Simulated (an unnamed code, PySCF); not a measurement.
Cohesive energy (eV/atom) of solids drawn from the class of tetrahedrally bonded semiconductors and semimetals, at two levels: PBE (unnamed code, PySCF; the runs differ in potentials, basis or settings), and CCSD(T) (GTH pseudopotentials, Gaussian basis; PySCF).

```csv
solid,PBE,CCSD(T),shift (eV/atom)
zinc-blende GaAs,3.15,3.40,+0.25
zinc-blende BAs,4.64,4.50,-0.14
zinc-blende InP,3.14,3.33,+0.19
zinc-blende GaP,3.39,3.73,+0.34
cubic BN,6.95,6.88,-0.07
zinc-blende AlN (metastable phase),5.73,5.92,+0.19
zinc-blende BP,5.29,5.38,+0.09
zinc-blende AlP,4.11,4.45,+0.34
3C-SiC,6.41,6.62,+0.21
zinc-blende AlAs,3.60,3.97,+0.37
```

The shifts run from -0.14 eV/atom to +0.37 eV/atom, with a median of +0.20 eV/atom.

Of 10 rows, CCSD(T) is the larger in 8 and the smaller in 2.

Spin–orbit coupling is left out, also for the solids with elements from indium on (zinc-blende InP); its size isn't shown.

Free atoms are spin-polarised, in the lowest state found; at levels without +SOC their spin–orbit coupling is left out. The solid named is at each level's own relaxed cell; a reference phase can be a single point on another level's cell. The unnamed code's density-functional and Hartree–Fock values are scalar-relativistic unless marked +SOC, with PAW data made under PBE.
